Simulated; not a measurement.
hcp Re was calculated with PBE (plane waves, PAW).

A relaxed, unreconstructed slab of the (0001) face has 6 atoms, two equal faces of 6.676 Å² each and an energy of -65206.2844 eV. A bulk cell of 2 atoms with the same orientation and in-plane k mesh has -21736.1584 eV. Energies are extrapolated to zero smearing.

Run with plane-wave cutoff 500 eV, 24×24×1 k mesh (along the axes of the cell as run), Fermi–Dirac smearing 0.1 eV, scalar-relativistic PAW data made under PBE.

Worked out: γ = (E_slab − N E_bulk per atom)/2A = [-65206.2844 − 6 × (-21736.1584/2)]/(2 × 6.676) = 0.1641 eV/Å². With 16.022 J/m² per eV/Å² this is 2.63 J/m², or 1.10 eV per surface cell and face.
